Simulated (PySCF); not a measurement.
Compound: C₅H₉ (doublet state).
Z-matrix (Å and degrees, GFN2-xTB geometry), rows numbered from 1:
```
C 
C   1  1.4805
C   2  1.4392  1  122.74
C   3  1.5246  2  120.80  1   141.88
C   4  1.4886  3   60.71  2   109.52
H   1  1.0973  2  111.41  3   -99.73
H   1  1.0887  2  111.02  3    20.25
H   1  1.0912  2  110.99  3   141.59
H   2  1.0775  1  118.40  3   175.53
H   3  1.0842  2  114.50  1    -3.36
H   4  1.0791  3  117.66  5   109.19
H   4  1.0791  3  117.26  5  -108.57
H   5  1.0790  3  117.30  4   108.59
H   5  1.0792  3  117.75  4  -109.18
```

The hyperfine couplings belong to this conformer and change with its torsions.

Identity: `C1(CC1)[CH]C` [radical].

Method used: UKS B3LYP, pcH-1 on C H, non-relativistic, mean-field spin-orbit, GIAO in PySCF 2.14.0. One conformer (not necessarily the lowest) at the GFN2-xTB geometry, without solvent, vibrations or thermal averaging. Couplings are sensitive to structure, and on GFN2-xTB geometries they can be far from those on DFT ones. Stability of the SCF solution: not tested.

Principal values of hyperfine tensors in MHz (contact and dipolar terms together), for some of the nuclei:

```tsv
atom	isotope	A1	A2	A3
H6	1H	135.38	137.29	148.89
C2	13C	6.95	7.83	237.84
H8	1H	58.85	59.11	72.06
H9	1H	-94.15	-58.58	-21.73
C4	13C	45.65	45.69	73.06
C3	13C	-42.00	-40.82	-35.67
C1	13C	-35.79	-33.28	-31.83
H7	1H	12.20	12.94	24.86
```

Q: Split each tensor into its isotropic and traceless parts, and turn a_iso into mT with g = 2.0026.

A: a_iso is a third of the trace, T = A − a_iso, and a(mT) = a(MHz)/(g × 13.996).

```tsv
atom	a_iso (MHz)	a_iso (mT)	T1	T2	T3
H6	140.52	5.013	-5.14	-3.23	8.37
C2	84.21	3.004	-77.26	-76.37	153.63
H8	63.34	2.260	-4.49	-4.23	8.72
H9	-58.15	-2.075	-36.00	-0.43	36.43
C4	54.80	1.955	-9.15	-9.11	18.26
C3	-39.50	-1.409	-2.50	-1.32	3.82
C1	-33.63	-1.200	-2.16	0.35	1.80
H7	16.67	0.595	-4.47	-3.73	8.20
```

Q: What spin density at the nucleus of C4 lies behind its contact coupling (g_N = 1.40482)?

A: a_FC = (2μ0/3) gₑ μB g_N μN ρ(0)/(2S·h) = 800.24 MHz × g_N × ρ(0)/(2S), with ρ in bohr⁻³. With a_FC = 54.80 MHz and 2S = 1, ρ(0) = 0.04874 bohr⁻³.

Q: C5 (13C, g_N = 1.40482) isn't in the table. Its spin density at the nucleus is 0.04655 bohr⁻³. What is its contact coupling?

A: By the same relation, a_FC = 52.3 MHz. Its full tensor has the principal values 43.46, 43.55, 69.97 MHz.

Q: Which nucleus of the table has the largest anisotropic coupling, and what is its form?

A: C2: -77.3, -76.4, 153.6 MHz, axial, in the ratio −1:−1:+2, the form that spin in one p orbital centred on that nucleus gives.

Q: In a single crystal, with the field along each principal axis of the tensor of C2 in turn, what first-order splitting does this nucleus give (isotropic g, quadrupole terms neglected)?

A: 2 lines (I = 1/2), spaced by |A_i|/(g × 13.996): 0.25, 0.28, 8.49 mT along the axes of A1, A2 and A3.

On Arm Neoverse V1, one thread, shared host with 32 logical CPUs at a one-minute load of 27, this took 31 s of wall time (grids of density and orbitals included) and 0.84 GiB of memory at its peak.
